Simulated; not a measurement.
We consider bcc K, described by PBE (plane waves, PAW).

A relaxed, unreconstructed slab of the (111) face has 12 atoms, two equal faces of 48.287 Å² each and an energy of -18452.6167 eV. A bulk cell of 3 atoms with the same orientation and in-plane k mesh has -4613.3517 eV. Energies are extrapolated to zero smearing.

Numerical settings: plane-wave cutoff 500 eV, 12×12×1 k mesh (along the axes of the cell as run), Fermi–Dirac smearing 0.1 eV, scalar-relativistic PAW data made under PBE.

Worked out: γ = (E_slab − N E_bulk per atom)/2A = [-18452.6167 − 12 × (-4613.3517/3)]/(2 × 48.287) = 0.0082 eV/Å². With 16.022 J/m² per eV/Å² this is 0.13 J/m², or 0.40 eV per surface cell and face.
